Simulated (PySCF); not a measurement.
Which orbitals make which state

Species: C5H7N.
InChI=1S/C5H7N/c1-6-4-2-3-5-6/h2-5H,1H3

The calculation used PySCF, TDDFT PBE0/def2-SVPD, vertical, gas phase, core orbitals frozen in the response. Isolated species at its GFN2-xTB geometry, gas phase.

Orbital energies (eV): HOMO-3 -10.56, HOMO-2 -10.45, HOMO-1 -6.74, HOMO -6.06, LUMO 0.74, LUMO+1 0.93, LUMO+2 1.64.

**Question.** Among the lowest singlets, which states do these configurations lead, and at what energies: HOMO→LUMO, HOMO-1→LUMO+2, HOMO-1→LUMO+1, HOMO→LUMO+1, HOMO-1→LUMO, HOMO→LUMO+2?

**Answer.** 

| state | leading configuration | weight | Δε (eV) | E (eV) | E − Δε (eV) | f | other configurations |
| --- | --- | --- | --- | --- | --- | --- | --- |
| S1 | HOMO→LUMO | 0.97 | 6.80 | 5.75 | -1.06 | 0.0000 | – |
| S2 | HOMO→LUMO+1 | 0.95 | 6.99 | 6.33 | -0.66 | 0.130 | – |
| S3 | HOMO-1→LUMO | 0.97 | 7.49 | 6.43 | -1.05 | 0.021 | – |
| S4 | HOMO-1→LUMO+1 | 0.65 | 7.67 | 6.48 | -1.19 | 0.024 | H→L+4 (32%) |
| S5 | HOMO→LUMO+2 | 0.97 | 7.70 | 6.58 | -1.12 | 0.0001 | – |
| S7 | HOMO-1→LUMO+2 | 0.91 | 8.38 | 7.23 | -1.15 | 0.0096 | – |

E − Δε runs from -1.19 to -0.66 eV. Among themselves, these states come in the order of their orbital differences. Δε is the difference of the two orbital energies.

H and L stand for HOMO and LUMO. The other states: S6 6.72 eV, f 0.031, H→L+3 (94%); S8 7.30 eV, f 0.0028, H→L+5 (92%).

**Question.** Pair triplets and singlets of the same leading configuration (75% or more in both) and give the splittings.

**Answer.** 

```csv
configuration,triplet,E(T) (eV),singlet,E(S) (eV),E(S) − E(T) (eV)
HOMO→LUMO+1,T1,4.38,S2,6.33,+1.95
HOMO→LUMO,T3,5.69,S1,5.75,+0.06
```

The 3 triplets are Tamm–Dancoff values, the singlets full response.

Summed over the main configurations (up to three a state, each over 8%) of all 8 singlets, the electron leaves HOMO with weight 5.06 and HOMO-1 with weight 2.52.

The run took 22 s (grids of density and orbitals included) on one thread, Arm Neoverse V2 (shared host).
